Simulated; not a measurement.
# GeAs⁻, quintet: the ladder up to UCCSDT(Q)

Geometry: that of the GeAs⁻, triplet, kept fixed.

```json
{"atom": "Ge", "x (Å)": "0.0000", "y (Å)": "0.0000", "z (Å)": "0.0000"}
{"atom": "As", "x (Å)": "0.0000", "y (Å)": "0.0000", "z (Å)": "2.3569"}
```

Basis aug-cc-pVDZ. Only valence electrons are correlated (noble-gas cores and the filled d shells of p-block atoms frozen), which leaves 10 electrons in 44 orbitals. Prefix R: restricted or restricted open-shell reference; prefix U: unrestricted. Active spaces: valence = (10e, 8o) chosen from the atoms' valence shells. No spin–orbit coupling is included, and no scalar relativity.

Full CI isn't at hand for all of this; UCCSDT(Q) serves as the reference, and is uncertain by about the last step of the cluster series. The frozen core follows each run's orbitals, which can shift R against U totals by a few meV for light atoms and by up to 0.1 eV past Ca.

The UHF ⟨S²⟩ is 6.043. The T1 diagnostic (RCCSD) is 0.0218. The largest doubles amplitude (RCCSD) is 0.044 and the T1 diagnostic (UCCSD) is 0.0190.

Question: From what is known of these methods and the diagnostics, rank them by the size of their error in total energy against UCCSDT(Q) in aug-cc-pVDZ, smallest first (an estimate: the text doesn't fix the numbers).
A. UCCSD(T)
B. UMP2
C. UHF
D. UCCSD
E. UCCSDT

Answer: E (1.0 kJ/mol), A (4.4 kJ/mol), D (19.1 kJ/mol), B (96.8 kJ/mol), C (438.6 kJ/mol).

All errors are against UCCSDT(Q) in aug-cc-pVDZ. Within each family the higher level lies nearer, as is usual though not guaranteed.

Natural occupations of CASSCF (valence space) about the gap: 1.998 1.991 1.972 1.002 1.002 0.999 0.999 0.037; effectively unpaired electrons, Σ n²(2−n)², 4.01.

Timing: 77 timed runs behind this (inputs of 2 atoms; 9 unconverged or failed) lasted 7 s to 6.9 min of wall time each (median 49 s), on one thread of Intel Xeon at 2.5 GHz. Of these: CCSD(T)/aug-cc-pVDZ (3 runs), 39 s to 2.3 min each; CCSDT(Q)/aug-cc-pVDZ (7 runs), 70 s to 5.7 min each. Launch command: `dft run in.yaml --threads 1 --pin off --events-out ev --progress --plain --max-ram 2393MiB`. This isn't a like-for-like benchmark. The hosts were shared, and the program was a development build.
